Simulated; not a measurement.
System: InPS4 (I-4, No. 82). Method: HSE06 (plane waves, PAW).

Run with plane-wave cutoff 460 eV, 6×6×6 k mesh, Fermi–Dirac smearing 0.01 eV, scalar-relativistic PAW data made under PBE.

Cell (measured lattice):

InPS₄ has the tetragonal space group I-4 (No. 82), Pearson symbol tI12. Cell: a = 5.6230 Å, b = 5.6230 Å, c = 9.0580 Å, α = 90.00°, β = 90.00°, γ = 90.00°. S on 8g is surrounded by 1 P at 2.043 Å and 1 In at 2.480 Å (bent). In on 2a is coordinated by 4 S at 2.480 Å (tetrahedral). P on 2d has 4 S at 2.043 Å (tetrahedral). (Neighbours: up to the widest gap in distance over summed covalent radii, below 1.35, at either atom; cation-cation and far metal-metal contacts left out.)
(The calculation used a cell of 6 atoms; values per cell refer to that cell.)

**Question.** What does this level give for the band gap, smallest direct gap on the k points sampled and Γ–Γ gap?

**Answer.** 
band gap: 3.53 eV (on the SCF k mesh)
smallest direct gap on the k points sampled: 3.66 eV
Γ–Γ gap: 3.92 eV

Note: cell and atoms aren't relaxed at this level (largest force component 0.06 eV/Å, pressure 1.2 GPa).

Spin–orbit coupling is not included.

Computed values are for the static lattice.
